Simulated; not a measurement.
in.yaml

```yaml
crystal:
  periodic: [false, false, false]
  atoms:
    - {symbol: Ge, position_ang: [0.000000, 0.000000, 0.097486]}
    - {symbol: O, position_ang: [0.000000, 0.000000, -1.757600]}
    - {symbol: H, position_ang: [0.000000, 0.000000, 1.660114]}
basis:
  gaussian: {orbitals: cc-pVDZ}
magnetization: {spin_polarized: false, initial_magnetization: 3}
correlation: {active_space: {ras: {orbitals: [4, 3, 24], electrons: 11, max_holes: 2, max_particles: 2}, fixed_orbitals: true}}
accuracy: high
```

```sh
$ dft run in.yaml --threads 1 --pin off --events-out ev --progress --plain --max-ram 2393MiB
```

Problem. Roughly how long does this take on 1 thread of Arm Neoverse V1, shared host, and how much host memory?

Solution. 8.5 s wall and 0.23 GiB.

```
871 factors; integrals over basis functions are off by at most 4.4e-9 eV
mean field evaluation 1: about -58519.9714 eV, gradient 1.3e1 eV
mean field evaluation 2: about -58519.9943 eV, gradient 1.3e1 eV
mean field evaluation 4: about -58520.6997 eV, gradient 2.7e0 eV
mean field evaluation 8: about -58520.7292 eV, gradient 1.9e-1 eV
mean field evaluation 16: about -58520.7299 eV, gradient 2.8e-7 eV
mean field evaluation 32: about -58521.0182 eV, gradient 2.8e-7 eV
mean field evaluation 64: about -58518.7911 eV, gradient 1.6e-1 eV
mean field evaluation 96: about -58519.1466 eV, gradient 1.6e1 eV
mean field evaluation 128: about -58520.7299 eV, gradient 1.4e-8 eV
mean field evaluation 160: about -58520.7196 eV, gradient 8.3e-1 eV
mean field evaluation 192: about -58521.0176 eV, gradient 8.5e-2 eV
mean field evaluation 224: about -58519.9463 eV, gradient 4.6e-5 eV
mean field evaluation 256: about -58519.9380 eV, gradient 7.0e-1 eV
mean field evaluation 288: about -58520.7299 eV, gradient 7.9e-6 eV
mean field -58521.01821297 eV, -2150.6077523558 hartree, gradient 2.0e-8 eV, S^2 3.750000; 18 other end points of the search recorded, 0 dependent functions left out
reference -58521.01821297 eV, -2150.6077523558 hartree; 22, 19 occupied and 24, 27 virtual orbitals, 871 factors
state -58527.19700646 eV, -2150.8348188283 hartree
Total energy: -58527.19700646 eV, -2150.8348188283 hartree
```
